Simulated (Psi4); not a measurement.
**OH− (hydroxide) at wB97X/aug-cc-pVTZ**

What is the vertical ionisation energy of OH− (hydroxide) at wB97X/aug-cc-pVTZ? 

The calculation is run with Psi4 1.11.

2 further runs of the same task are left out: 2 set aside as unsound or not needed.

## 1. The system as given

OH− has 2 atoms, charge -1, and is taken as a singlet. SMILES: `[OH-]`. The shape is that of a PBE0-D4/def2-TZVPD optimisation.

Bond lengths: O1–H2 0.964 Å.

## 2. Energy and forces at wB97X/aug-cc-pVTZ

The input, run_ase.py:

```python
import numpy as np
from ase.calculators.psi4 import Psi4
from ase import Atoms

a = Atoms(['O', 'H'], positions=[
    [0.411800, -0.131800, 0.212500],
    [-0.411800, 0.131800, -0.212500],
])
calc = Psi4(atoms=a, method='wb97x', basis='aug-cc-pVTZ', memory='1600MB', num_threads=1, charge=-1, multiplicity=1, label='ho')
calc.psi4.set_options({'puream': True, 'e_convergence': 1e-09, 'd_convergence': 1e-08, 'scf_type': 'pk', 'dft_radial_points': 99, 'dft_spherical_points': 590})
a.calc = calc

forces = a.get_forces()
print(f'energy: {a.get_potential_energy():.6f} eV')
print('forces / eV A^-1')
print(np.round(forces, 5))
```

Run with:

```sh
python run_ase.py
```

ho.dat:

```text
[...]
  Running in c1 symmetry.
[...]
  Nuclear repulsion =    4.393567039872163
[...]
  Multiplicity = 1
[...]
  Nalpha       = 5
  Nbeta        = 5
[...]
    Number of basis functions: 69
[...]
   @RKS iter   1:   -75.49259127582233   -3.19659e-01   1.28327e-02 DIIS/ADIIS
[...]
   @RKS iter  12:   -75.80830231606495   -3.04112e-12   5.05772e-09 DIIS
[...]
    Orbital Energies [Eh]
    ---------------------
    Doubly Occupied:
       1A    -18.843675     2A     -0.721448     3A     -0.204729
       4A     -0.065329     5A     -0.065329
[...]
  @RKS Final Energy:   -75.80830231606495
   => Energetics <=
    Nuclear Repulsion Energy =              4.3935670398721633
    One-Electron Energy =                -116.3357851037576580
    Two-Electron Energy =                  42.5463883801015541
    DFT Exchange-Correlation Energy =      -6.4124726322810197
    Empirical Dispersion Energy =           0.0000000000000000
    VV10 Nonlocal Energy =                  0.0000000000000000
    Total Energy =                        -75.8083023160649674
[...]
 Multipole Moments:
 ------------------------------------------------------------------------------------
     Multipole            Electronic (a.u.)      Nuclear  (a.u.)        Total (a.u.)
 ------------------------------------------------------------------------------------
 L = 1.  Multiply by 2.5417464519 to convert [e a0] to [Debye]
 Dipole X            :          0.3314196           -0.7260996           -0.3946800
 Dipole Y            :         -0.1060736            0.2323942            0.1263206
 Dipole Z            :          0.1710215           -0.3746872           -0.2036656
 Magnitude           :                                                    0.4617455
[...]
  -Total Gradient:
     Atom            X                  Y                   Z
    ------   -----------------  -----------------  -----------------
       1        0.001999438420    -0.000639936823     0.001031764605
       2       -0.001998808892     0.000639735338    -0.001031439751
[...]
```

Standard output:

```text
energy: -2062.848978 eV
forces / eV A^-1
[[-0.10282  0.03291 -0.05306]
 [ 0.10278 -0.0329   0.05304]]
```

It took 5.7 s on 1 thread of Intel Xeon 6975P-C (Granite Rapids), shared host; peak memory 0.54 GiB.

## 3. Doublet neutral OH: a single-point energy at U-wB97X/aug-cc-pVTZ

The input, ho.xyz:

```xyz
2
HO
O      0.411800    -0.131800     0.212500
H     -0.411800     0.131800    -0.212500
```

The input, calc.py:

```python
import psi4

psi4.set_memory(1600000000)
psi4.set_num_threads(1)
psi4.set_output_file('ho.out', False)

with open('ho.xyz') as f:
    atoms = ''.join(f.readlines()[2:])
mol = psi4.geometry('0 2\n' + atoms + 'symmetry c1')

psi4.set_options({
    'reference': 'uks',
    'puream': True,
    'e_convergence': 1e-09,
    'd_convergence': 1e-08,
    'scf_type': 'pk',
    'dft_radial_points': 99,
    'dft_spherical_points': 590,
    'maxiter': 100,
})

e, wfn = psi4.energy('wb97x/aug-cc-pVTZ', molecule=mol, return_wfn=True)
psi4.oeprop(wfn, 'DIPOLE', 'MULLIKEN_CHARGES', 'LOWDIN_CHARGES', title='WB97X')
print(f'total energy {e:.8f} hartree = {e * 27.211386:.5f} eV')
```

Run with:

```sh
python calc.py
```

ho.out:

```text
[...]
  Running in c1 symmetry.
[...]
  Nuclear repulsion =    4.393567039872164
[...]
  Multiplicity = 2
[...]
  Nalpha       = 5
  Nbeta        = 4
[...]
    Number of basis functions: 69
[...]
   @UKS iter   1:   -75.70259145980603   -5.29659e-01   4.86230e-03 ADIIS/DIIS
[...]
   @UKS iter  10:   -75.74454793960510   -4.47642e-12   5.22242e-09 DIIS
[...]
   @S^2 Observed:                7.529558404E-01
[...]
    Orbital Energies [Eh]
    ---------------------
    Alpha Occupied:
       1A    -19.273687     2A     -1.153736     3A     -0.598852
       4A     -0.533735     5A     -0.464917
    Alpha Virtual:
       6A      0.038328     7A      0.138898     8A      0.161817
       9A      0.173856    10A      0.183684    11A      0.262396
      12A      0.276715    13A      0.281975    14A      0.398693
      15A      0.594186    16A      0.604057    17A      0.605261
      18A      0.684187    19A      0.691005    20A      0.796898
      21A      0.816388    22A      0.843260    23A      0.860433
      24A      0.917947    25A      0.918448    26A      0.947914
[...]
  @UKS Final Energy:   -75.74454793960510
   => Energetics <=
    Nuclear Repulsion Energy =              4.3935670398721642
    One-Electron Energy =                -112.6880623082721229
    Two-Electron Energy =                  38.8620262306918605
    DFT Exchange-Correlation Energy =      -6.3120789018970083
    Empirical Dispersion Energy =           0.0000000000000000
    VV10 Nonlocal Energy =                  0.0000000000000000
    Total Energy =                        -75.7445479396051127
[...]
 Multipole Moments:
 ------------------------------------------------------------------------------------
     Multipole            Electronic (a.u.)      Nuclear  (a.u.)        Total (a.u.)
 ------------------------------------------------------------------------------------
 L = 1.  Multiply by 2.5417464519 to convert [e a0] to [Debye]
 Dipole X            :         -0.0000000           -0.0000000           -0.0000000
 Dipole Y            :         -0.0000000           -0.0000000           -0.0000000
 Dipole Z            :          0.1960343           -0.8494811           -0.6534468
 Magnitude           :                                                    0.6534468
[...]
  Mulliken Charges: (a.u.)
   Center  Symbol    Alpha    Beta     Spin     Total
       1     O     4.62138  3.61548  1.00590 -0.23686
       2     H     0.37862  0.38452 -0.00590  0.23686
   Total alpha =  5.00000, Total beta =  4.00000, Total charge =  0.00000
  Lowdin Charges: (a.u.)
   Center  Symbol    Alpha    Beta     Spin     Total
       1     O     4.08916  3.22584  0.86332  0.68500
       2     H     0.91084  0.77416  0.13668 -0.68500
  Total alpha =  5.00000, Total beta =  4.00000, Total charge =  0.00000
```

The script printed:

```text
total energy -75.74454794 hartree = -2061.11413 eV
```

It took 5.1 s on 1 thread of Intel Xeon 6975P-C (Granite Rapids), shared host; peak memory 0.51 GiB.

## 4. Summary of results

At wB97X/aug-cc-pVTZ:

| quantity | value |
| --- | --- |
| singlet OH−: total energy | -75.80830 Eh |
| singlet OH−: HOMO energy | -1.78 eV |
| singlet OH−: LUMO energy | 5.05 eV |
| singlet OH−: HOMO–LUMO gap (to an unbound level, set by the basis) | 6.83 eV |
| singlet OH−: largest force on an atom | 0.120 eV/Å |
| doublet neutral OH: total energy | -75.74455 Eh |
| doublet neutral OH: dipole moment | 1.66 D |
| doublet neutral OH: HOMO energy (highest over α and β) | -11.86 eV |
| doublet neutral OH: LUMO energy (lowest over α and β) | -1.95 eV |
| doublet neutral OH: ⟨S²⟩ | 0.753 |
| vertical detachment energy (to the doublet neutral) | 1.735 eV |

**Reading.** Removing an electron at fixed nuclei costs 1.73 eV (40 kcal/mol). −ε(HOMO) before ionisation, 1.78 eV, is 0.04 eV above this ionisation energy.
